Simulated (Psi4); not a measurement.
# H2MgO2 (Mg(OH)2) at BLYP/def2-TZVP

Aim: the vertical ionisation energy of H2MgO2 (Mg(OH)2) at BLYP/def2-TZVP, from 2 runs. 

The results are computed with Psi4 1.11.

## (1) The molecule

H2MgO2 has 5 atoms, charge 0, and is taken as a singlet. SMILES: `[OH][Mg][OH]`. Geometry: a GFN1-xTB relaxation, a rough one for these elements and not checked as a minimum.

Bond lengths: Mg1–O2 1.720 Å, Mg1–O4 1.721 Å, O2–H3 0.954 Å, O4–H5 0.954 Å. Angles: O2–Mg1–O4 152.7°, Mg1–O2–H3 137.7°, Mg1–O4–H5 137.5°.

## (2) Energy and forces at BLYP/def2-TZVP

input.in

```
memory 1600 mb

molecule {
  Mg    -0.126980    -0.061620     0.000990
  O      0.054010     0.529590     1.606500
  H     -0.444210     0.525320     2.420220
  O      0.417910    -0.288620    -1.615100
  H      0.099270    -0.704670    -2.412610
  units angstrom
  symmetry c1
  no_reorient
  no_com
}

set reference rks
set puream true
set e_convergence 1e-09
set d_convergence 1e-08
set scf_type pk
set dft_radial_points 99
set dft_spherical_points 590

e_tot, wfn = gradient("blyp/def2-TZVP", return_wfn=True)
```

Started as:

```bash
$ psi4 input.in input.out -n 1
```

input.out:

```text
Psi4 1.11 release

gradient() will perform analytic gradient computation.

   => Loading Basis Set <=

    Name: DEF2-TZVP
    Role: ORBITAL
    Keyword: BASIS

         ---------------------------------------------------------
                                   SCF
                              RKS Reference
                        1 Threads,   1525 MiB Core
         ---------------------------------------------------------

  ==> Geometry <==

    Molecular point group: c1
    Full point group: C1

    Geometry (in Angstrom), charge = 0, multiplicity = 1:

       Center              X                  Y                   Z               Mass
    ------------   -----------------  -----------------  -----------------  -----------------
         MG          -0.126980000000    -0.061620000000     0.000990000000    23.985041697000
         O            0.054010000000     0.529590000000     1.606500000000    15.994914619570
         H           -0.444210000000     0.525320000000     2.420220000000     1.007825032230
         O            0.417910000000    -0.288620000000    -1.615100000000    15.994914619570
         H            0.099270000000    -0.704670000000    -2.412610000000     1.007825032230

  Running in c1 symmetry.

[... 76 lines left out ...]
    Weights Tolerance      =       1.00E-15
[... 50 lines left out ...]
   @RKS iter   1:  -351.08581151035452    9.77821e-03   1.39533e-02 ADIIS/DIIS
[... 2 lines left out ...]
   @RKS iter   4:  -351.85479645278167   -1.36450e-02   1.17412e-03 ADIIS/DIIS
[... 2 lines left out ...]
   @RKS iter   7:  -351.86033419650755   -4.04631e-05   2.73142e-05 DIIS
[... 2 lines left out ...]
   @RKS iter  10:  -351.86033728082293   -1.60648e-08   1.48984e-07 DIIS
[... 2 lines left out ...]
  Energy and wave function converged.
[... 36 lines left out ...]
    Nuclear Repulsion Energy =             85.2372520494151757
[... 2 lines left out ...]
    DFT Exchange-Correlation Energy =     -34.5655059739080386
[... 2 lines left out ...]
    Total Energy =                       -351.8603372809189977
[... 16 lines left out ...]
 Dipole Z            :          0.1129014           -0.0931824            0.0197190
[... 46 lines left out ...]
  ==> DFT Potential <==

   => LibXC <=

    Version 7.1.2

   => Composite Functional: BLYP <=

    BLYP GGA Exchange-Correlation Functional

    Deriv               =              1
    GGA                 =           TRUE
    Meta                =          FALSE

    Exchange Hybrid     =          FALSE
    MP2 Hybrid          =          FALSE

   => Exchange Functionals <=

    1.0000     XC_GGA_X_B88

   => Correlation Functionals <=

    1.0000     XC_GGA_C_LYP

   => LibXC Density Thresholds  <==

    XC_GGA_C_LYP:  1.00E-14
    XC_GGA_X_B88:  1.00E-15

   => Molecular Quadrature <=

    Radial Scheme          =       TREUTLER
    Pruning Scheme         =           NONE
    Nuclear Scheme         =       TREUTLER

    Blocking Scheme        =         OCTREE
    BS radius alpha        =              1
    Pruning alpha          =              1
    Radial Points          =             99
    Spherical Points       =            590
    Total Points           =         280599
    Total Blocks           =           2147
    Max Points             =            256
    Max Functions          =            104
    Weights Tolerance      =       1.00E-15

  -Total Gradient:
     Atom            X                  Y                   Z
    ------   -----------------  -----------------  -----------------
       1        0.006361686217     0.003151194485    -0.000182832109
       2       -0.000720053499    -0.010062567611    -0.031122739020
       3        0.002170878945    -0.001905726024    -0.009714299764
       4       -0.007738443149     0.005839461059     0.031404571929
       5       -0.000055755591     0.002987383068     0.009615033966

	total time  =          3 seconds =       0.05 minutes

    Psi4 run time: 0:00:11.33
```

Wall time 12 s (1 thread of Intel Xeon 6975P-C (Granite Rapids), shared host); peak memory 0.62 GiB.

## (3) The doublet cation at the same level

h2mgo2.dat

```
memory 1.6 GB

molecule {
  1 2
  Mg    -0.126980    -0.061620     0.000990
  O      0.054010     0.529590     1.606500
  H     -0.444210     0.525320     2.420220
  O      0.417910    -0.288620    -1.615100
  H      0.099270    -0.704670    -2.412610
  symmetry c1
  no_reorient
  no_com
}

set reference uks
set puream true
set e_convergence 1e-09
set d_convergence 1e-08
set scf_type pk
set dft_radial_points 99
set dft_spherical_points 590
set maxiter 200

e, wfn = gradient("blyp/def2-TZVP", return_wfn=True)
```

Started as:

```bash
$ psi4 -n 1 h2mgo2.dat h2mgo2.out
```

h2mgo2.out:

```text
Psi4 1.11 release

gradient() will perform analytic gradient computation.

   => Loading Basis Set <=

    Name: DEF2-TZVP
    Role: ORBITAL
    Keyword: BASIS

         ---------------------------------------------------------
                                   SCF
                              UKS Reference
                        1 Threads,   1525 MiB Core
         ---------------------------------------------------------

  ==> Geometry <==

    Molecular point group: c1
    Full point group: C1

    Geometry (in Angstrom), charge = 1, multiplicity = 2:

       Center              X                  Y                   Z               Mass
    ------------   -----------------  -----------------  -----------------  -----------------
         MG          -0.126980000000    -0.061620000000     0.000990000000    23.985041697000
         O            0.054010000000     0.529590000000     1.606500000000    15.994914619570
         H           -0.444210000000     0.525320000000     2.420220000000     1.007825032230
         O            0.417910000000    -0.288620000000    -1.615100000000    15.994914619570
         H            0.099270000000    -0.704670000000    -2.412610000000     1.007825032230

  Running in c1 symmetry.

[... 124 lines left out ...]
                        Total Energy        Delta E     RMS |[F,P]|
[... 6 lines left out ...]
   @UKS iter   5:  -351.35896621821416   -2.03653e-01   4.19562e-03 ADIIS/DIIS
[... 5 lines left out ...]
   @UKS iter  11:  -351.38342568719861    6.52310e-04   3.69332e-03 ADIIS/DIIS
[... 5 lines left out ...]
   @UKS iter  17:  -351.38110772873313   -7.04299e-03   3.73237e-03 ADIIS/DIIS
[... 5 lines left out ...]
   @UKS iter  23:  -351.48947248981324    1.06929e-03   1.32154e-03 ADIIS/DIIS
[... 5 lines left out ...]
   @UKS iter  29:  -351.50020062109280   -9.79018e-03   4.89165e-04 ADIIS/DIIS
[... 5 lines left out ...]
   @UKS iter  35:  -351.50185963877152   -1.49038e-07   2.75503e-07 DIIS
[... 5 lines left out ...]
   @UKS iter  41:  -351.50185963929260   -1.53477e-12   2.14647e-09 DIIS
[... 13 lines left out ...]
   @S   Observed:                5.000000000E-01
[... 51 lines left out ...]
    DFT Exchange-Correlation Energy =     -34.2661548980248867
[... 28 lines left out ...]
 Dipole Z            :          0.1105489           -0.0931824            0.0173665
[... 46 lines left out ...]
  ==> DFT Potential <==

   => LibXC <=

    Version 7.1.2

   => Composite Functional: BLYP <=

    BLYP GGA Exchange-Correlation Functional

    Deriv               =              1
    GGA                 =           TRUE
    Meta                =          FALSE

    Exchange Hybrid     =          FALSE
    MP2 Hybrid          =          FALSE

   => Exchange Functionals <=

    1.0000     XC_GGA_X_B88

   => Correlation Functionals <=

    1.0000     XC_GGA_C_LYP

   => LibXC Density Thresholds  <==

    XC_GGA_C_LYP:  1.00E-14
    XC_GGA_X_B88:  1.00E-15

   => Molecular Quadrature <=

    Radial Scheme          =       TREUTLER
    Pruning Scheme         =           NONE
    Nuclear Scheme         =       TREUTLER

    Blocking Scheme        =         OCTREE
    BS radius alpha        =              1
    Pruning alpha          =              1
    Radial Points          =             99
    Spherical Points       =            590
    Total Points           =         280599
    Total Blocks           =           2147
    Max Points             =            256
    Max Functions          =            104
    Weights Tolerance      =       1.00E-15

  -Total Gradient:
     Atom            X                  Y                   Z
    ------   -----------------  -----------------  -----------------
       1        0.018030368561     0.008953556641    -0.000330284184
       2       -0.009357384062    -0.016644119943    -0.038067148465
       3        0.007216071966    -0.003275245383    -0.022563322575
       4       -0.017999200167     0.002852258455     0.038660373348
       5        0.002130867667     0.008124537243     0.022300086826

	total time  =          4 seconds =       0.07 minutes

    Psi4 run time: 0:00:36.76
```

It took 38 s on 1 thread of Intel Xeon 6975P-C (Granite Rapids), shared host; peak memory 0.63 GiB.

## (4) What came out

At BLYP/def2-TZVP:

```
                                          quantity          value
                      singlet H2MgO2: total energy  -351.86034 Eh
                     singlet H2MgO2: dipole moment         3.37 D
                       singlet H2MgO2: HOMO energy       -6.25 eV
                       singlet H2MgO2: LUMO energy       -2.02 eV
                     singlet H2MgO2: HOMO–LUMO gap        4.22 eV
          singlet H2MgO2: largest force on an atom     1.690 eV/Å
                      doublet cation: total energy  -351.50186 Eh
doublet cation: HOMO energy (highest over α and β)      -13.47 eV
 doublet cation: LUMO energy (lowest over α and β)      -13.34 eV
                              doublet cation: ⟨S²⟩          0.754
          doublet cation: largest force on an atom     2.198 eV/Å
vertical ionisation energy (to the doublet cation)       9.755 eV
```

What this shows: Removing an electron at fixed nuclei costs 9.75 eV (941 kJ/mol). The largest force (singlet H2MgO2) is 1.69 eV/Å: the shape isn't a stationary point for this species at this level. The negative HOMO energy of the first species, 6.25 eV, lies 3.51 eV below that difference.
